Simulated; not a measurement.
Born–Oppenheimer molecular dynamics of CH2O2 + CH4S (11 atoms, charge 0, multiplicity 1). It starts from a relaxed structure.

All numbers below come from RKS r2SCAN/6-31G.

```yaml
ensemble: NVT, Langevin thermostat
time_step: 0.5 fs
steps_asked: 248
set_temperature: 300 K
friction: 0.01 /fs
seed: 261628
```

Frames 2.5 fs apart, positions in Å, forces in eV/Å.

Velocities at 0.0 fs (Å/ps):

```
C -0.12 -6.58 -3.93
S -2.14 -0.76 -1.26
H 8.96 0.70 -3.72
H 17.61 8.72 -17.46
H -17.15 -4.38 15.38
H 13.58 18.76 42.57
O 2.80 -1.57 2.92
C -3.99 1.98 1.07
O 3.03 7.94 -0.91
H 1.53 -17.92 2.37
H -0.07 -27.89 3.13
```

```xyz
11
Properties=species:S:1:pos:R:3:forces:R:3 time_fs=0.0 energy_less_start_eV=0.000 T=273
C 0.612 0.747 -1.460 0.00 0.00 0.00
S 0.854 -1.101 -1.120 0.00 0.00 -0.01
H 1.357 1.082 -2.181 0.00 0.00 0.00
H 0.747 1.227 -0.489 0.00 0.00 0.00
H -0.401 0.927 -1.821 0.00 0.00 0.00
H 0.248 -1.586 -2.257 0.00 0.00 0.00
O -0.972 -1.148 1.581 0.00 0.01 0.00
C -0.719 0.046 2.179 0.01 -0.01 0.00
O 0.007 0.939 1.726 -0.01 0.00 0.00
H -0.475 -1.240 0.714 0.00 0.00 0.00
H -1.258 0.106 3.129 0.00 0.00 0.00
11
Properties=species:S:1:pos:R:3:forces:R:3 time_fs=2.5 energy_less_start_eV=0.177 T=130
C 0.611 0.733 -1.470 -0.10 0.45 -0.29
S 0.850 -1.103 -1.124 1.26 0.89 2.27
H 1.368 1.089 -2.190 -0.48 -0.26 0.04
H 0.779 1.242 -0.525 -0.07 -0.08 0.27
H -0.433 0.919 -1.789 0.59 -0.04 -0.03
H 0.270 -1.554 -2.176 -1.23 -0.98 -2.27
O -0.966 -1.151 1.587 0.02 0.05 -0.11
C -0.728 0.053 2.181 1.04 0.30 -0.69
O 0.014 0.959 1.722 -1.05 -0.98 0.66
H -0.474 -1.279 0.720 -0.01 0.22 0.12
H -1.254 0.043 3.140 0.02 0.43 0.02
11
Properties=species:S:1:pos:R:3:forces:R:3 time_fs=5.0 energy_less_start_eV=0.154 T=166
C 0.611 0.721 -1.484 -0.05 0.73 0.29
S 0.849 -1.103 -1.124 0.49 0.09 0.75
H 1.363 1.079 -2.205 -0.52 -0.25 -0.04
H 0.784 1.246 -0.536 -0.04 -0.27 -0.01
H -0.441 0.904 -1.760 0.51 0.02 -0.24
H 0.228 -1.575 -2.214 -0.40 -0.36 -0.75
O -0.963 -1.155 1.593 -0.02 0.21 -0.01
C -0.730 0.060 2.182 1.50 0.34 -0.90
O 0.017 0.977 1.718 -1.63 -1.56 1.00
H -0.480 -1.308 0.730 0.06 0.32 0.00
H -1.243 -0.003 3.152 0.10 0.74 -0.08
11
Properties=species:S:1:pos:R:3:forces:R:3 time_fs=7.5 energy_less_start_eV=0.217 T=139
C 0.609 0.715 -1.495 -0.27 0.24 0.95
S 0.852 -1.102 -1.124 -0.66 -0.89 -1.26
H 1.324 1.052 -2.219 0.19 0.13 -0.63
H 0.775 1.235 -0.550 0.12 -0.11 0.13
H -0.430 0.888 -1.747 -0.16 0.11 -0.45
H 0.147 -1.615 -2.299 0.78 0.49 1.26
O -0.961 -1.159 1.598 -0.02 0.51 0.21
C -0.724 0.069 2.177 1.25 -0.02 -0.62
O 0.012 0.990 1.717 -1.51 -1.51 0.83
H -0.484 -1.314 0.741 0.17 0.25 -0.27
H -1.226 -0.009 3.155 0.11 0.81 -0.15
11
Properties=species:S:1:pos:R:3:forces:R:3 time_fs=10.0 energy_less_start_eV=0.266 T=124
C 0.602 0.710 -1.500 0.17 0.02 0.59
S 0.854 -1.101 -1.129 -1.05 -1.23 -1.72
H 1.287 1.023 -2.263 0.36 0.23 -0.45
H 0.780 1.218 -0.560 0.20 0.15 0.24
H -0.417 0.888 -1.766 -0.79 0.13 -0.38
H 0.094 -1.630 -2.324 1.12 0.67 1.73
O -0.958 -1.160 1.603 0.18 0.75 0.08
C -0.712 0.080 2.171 0.58 -0.75 -0.13
O 0.005 0.995 1.722 -0.76 -0.77 0.20
H -0.474 -1.303 0.745 0.07 0.16 -0.20
H -1.198 0.020 3.150 -0.07 0.64 0.04
11
Properties=species:S:1:pos:R:3:forces:R:3 time_fs=12.5 energy_less_start_eV=0.116 T=224
C 0.594 0.703 -1.503 0.33 0.53 -0.19
S 0.858 -1.103 -1.137 -0.72 -1.04 -0.97
H 1.277 1.005 -2.312 -0.17 0.05 0.36
H 0.809 1.203 -0.555 0.02 0.13 -0.17
H -0.437 0.896 -1.788 -0.17 0.00 0.01
H 0.105 -1.606 -2.259 0.69 0.31 0.99
O -0.956 -1.158 1.609 0.49 0.78 -0.33
C -0.698 0.086 2.165 -0.28 -1.40 0.52
O -0.006 0.996 1.728 0.31 0.30 -0.69
H -0.461 -1.287 0.739 -0.17 0.11 0.18
H -1.165 0.084 3.143 -0.34 0.23 0.30
11
Properties=species:S:1:pos:R:3:forces:R:3 time_fs=15.0 energy_less_start_eV=0.186 T=171
C 0.584 0.699 -1.511 -0.22 0.79 -0.28
S 0.860 -1.108 -1.147 0.85 0.12 1.46
H 1.254 0.988 -2.341 -0.23 0.07 0.48
H 0.839 1.194 -0.557 -0.21 0.08 -0.55
H -0.475 0.907 -1.804 0.78 -0.20 0.42
H 0.150 -1.557 -2.147 -1.01 -0.88 -1.50
O -0.953 -1.152 1.615 0.37 0.69 -0.06
C -0.688 0.085 2.161 -0.98 -1.38 1.30
O -0.015 0.996 1.728 1.08 0.96 -1.34
H -0.455 -1.279 0.755 -0.04 0.01 -0.07
H -1.151 0.158 3.144 -0.39 -0.27 0.14
11
Properties=species:S:1:pos:R:3:forces:R:3 time_fs=17.5 energy_less_start_eV=0.246 T=135
C 0.573 0.700 -1.519 -0.43 0.25 0.12
S 0.864 -1.114 -1.154 1.34 0.56 2.20
H 1.224 0.966 -2.340 0.23 0.31 -0.21
H 0.861 1.190 -0.584 -0.25 0.22 -0.24
H -0.486 0.902 -1.793 0.62 -0.15 0.40
H 0.151 -1.558 -2.119 -1.57 -1.22 -2.21
O -0.950 -1.144 1.622 0.15 0.47 0.31
C -0.685 0.080 2.166 -0.74 0.00 1.33
O -0.014 1.002 1.721 0.76 0.26 -1.10
H -0.445 -1.272 0.778 0.15 -0.07 -0.43
H -1.161 0.218 3.147 -0.26 -0.63 -0.17
11
Properties=species:S:1:pos:R:3:forces:R:3 time_fs=20.0 energy_less_start_eV=0.110 T=254
C 0.558 0.700 -1.526 0.70 -0.18 0.53
S 0.869 -1.118 -1.160 -0.68 -0.67 -0.45
H 1.205 0.953 -2.343 0.26 0.39 -0.55
H 0.873 1.208 -0.615 -0.20 0.14 0.02
H -0.473 0.887 -1.747 -0.62 0.11 -0.04
H 0.070 -1.631 -2.210 0.48 0.18 0.57
O -0.947 -1.137 1.629 0.18 0.14 0.19
C -0.686 0.075 2.177 -0.10 1.08 0.25
O -0.013 1.009 1.713 0.22 -0.59 -0.52
H -0.434 -1.272 0.787 0.10 -0.03 -0.32
H -1.191 0.233 3.124 -0.34 -0.58 0.31
11
Properties=species:S:1:pos:R:3:forces:R:3 time_fs=22.5 energy_less_start_eV=0.228 T=182
C 0.546 0.702 -1.530 1.36 -0.01 -0.02
S 0.874 -1.123 -1.168 -1.32 -1.01 -1.28
H 1.191 0.959 -2.382 -0.49 0.15 0.11
H 0.881 1.242 -0.640 -0.13 -0.11 0.03
H -0.498 0.870 -1.686 -0.70 0.18 -0.26
H 0.020 -1.693 -2.270 1.20 0.79 1.52
O -0.939 -1.133 1.637 0.46 -0.10 -0.27
C -0.688 0.077 2.190 0.20 1.43 -0.62
O -0.014 1.015 1.702 -0.25 -1.11 0.14
H -0.420 -1.267 0.783 -0.14 0.07 0.13
H -1.239 0.211 3.108 -0.20 -0.28 0.51
11
Properties=species:S:1:pos:R:3:forces:R:3 time_fs=25.0 energy_less_start_eV=0.171 T=228
C 0.537 0.704 -1.536 0.41 0.26 -0.30
S 0.876 -1.129 -1.178 -0.94 -0.71 -0.84
H 1.158 0.968 -2.424 -0.85 0.00 0.49
H 0.894 1.270 -0.661 -0.14 -0.37 -0.14
H -0.552 0.856 -1.632 0.53 0.08 -0.26
H 0.048 -1.710 -2.242 0.91 0.72 1.14
O -0.928 -1.132 1.646 0.50 -0.07 -0.34
C -0.687 0.084 2.198 -0.39 1.24 -0.20
O -0.018 1.016 1.691 -0.44 -1.13 0.53
H -0.415 -1.252 0.784 -0.13 0.02 0.20
H -1.292 0.180 3.126 0.53 -0.05 -0.29
11
Properties=species:S:1:pos:R:3:forces:R:3 time_fs=27.5 energy_less_start_eV=0.107 T=235
C 0.530 0.704 -1.548 -0.84 -0.05 0.15
S 0.876 -1.137 -1.188 0.63 0.53 0.98
H 1.071 0.989 -2.453 -0.27 0.03 -0.01
H 0.890 1.272 -0.685 0.06 -0.27 0.01
H -0.580 0.844 -1.596 0.93 0.01 -0.25
H 0.123 -1.688 -2.148 -0.59 -0.27 -0.77
O -0.918 -1.133 1.654 0.17 0.15 0.28
C -0.687 0.095 2.204 -0.82 0.48 0.06
O -0.024 1.013 1.686 -0.26 -0.68 0.51
H -0.411 -1.242 0.811 0.23 -0.13 -0.44
H -1.305 0.153 3.137 0.74 0.18 -0.50
```

Of the whole run (124 fs, mean temperature of the second half 334 K): The mean temperature of the second half is 11 % above the set value. A run of 0.12 ps of so small a system gives no equilibrium averages. Limits of this set-up: no polarisation functions.

The run took 21 min on 1 thread of Arm Neoverse V2, with other jobs on the host, peak memory 0.13 GiB.
